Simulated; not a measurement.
# One arrangement of a pair

The pair of CO$_{2}$ (SMILES O=C=O, atoms 1–3) and CO (SMILES [C-]#[O+], atoms 4–5), both closed shells, in one local arrangement (a lower one may exist), relaxed at PBE0-D4/def2-TZVP:

```
5
angstrom
O 0.3152 -1.1488 -1.5019
C 0.0112 -0.0332 -1.4729
O -0.2930 1.0826 -1.4483
C -0.0401 0.1323 2.7668
O 0.0066 -0.0328 1.6562
```

Computed with an electronic-structure code (basis: def2-TZVPPD, with def2-QZVPPD for the basis limit); correlated methods freeze the cores. B3LYP uses VWN-RPA correlation. Extrapolation: Hartree–Fock as exp(−7.88 √X), correlation as X^−2.97. Interaction energies count from these two fragments, frozen as in the pair, with the counterpoise correction; negative means bound.

Problem. What is the interaction energy by CCSD(T) at an estimated basis limit (MP2 extrapolated from triple and quadruple zeta, plus CCSD(T) − MP2 in triple zeta)? (To be estimated.)

Solution. The calculation gives: -0.77 kcal/mol. Hartree–Fock alone gives -0.19 kcal/mol at the basis limit. It counts from the two fragments frozen as in the pair.

The same quantity by other methods in triple zeta, and each one's difference from that estimate:
```
   method  E_int (kcal/mol)  difference
   PBE-D4             -0.86       -0.09
revPBE-D4             -0.82       -0.05
  BLYP-D4             -0.72        0.05
r2SCAN-D4             -0.76        0.01
   B97M-V             -0.72        0.05
  PBE0-D4             -0.82       -0.05
 B3LYP-D4             -0.83       -0.07
 HSE06-D4             -0.82       -0.05
  wB97X-V             -0.81       -0.04
  wB97M-V             -0.75        0.02
   B2PLYP             -0.32        0.45
       HF             -0.18        0.59
      MP2             -0.59        0.18
     CCSD             -0.58        0.19
  CCSD(T)             -0.68        0.09
```
Differences are method less estimate.

Problem. Which atoms make the shortest contact between the fragments?

Solution. C2 and O5, 3.13 Å apart.

Basis-set superposition shift (counterpoise-corrected less uncorrected): CCSD(T) 0.27; MP2 0.27; HF 0.02; PBE0-D4 0.03; wB97M-V 0.02 kcal/mol.

T1 diagnostic: at most 0.020.

For scale, one of the runs: CCSD(T)/def2-TZVPPD, 194 basis functions, launched by `dft run in.yaml --threads 4 --pin off --events-out ev --progress --plain --max-ram 9574MiB`. Time: 36 s of wall clock on 4 CPU threads of an Arm Neoverse V1; the host was shared. Peak host memory: 2.4 GiB.
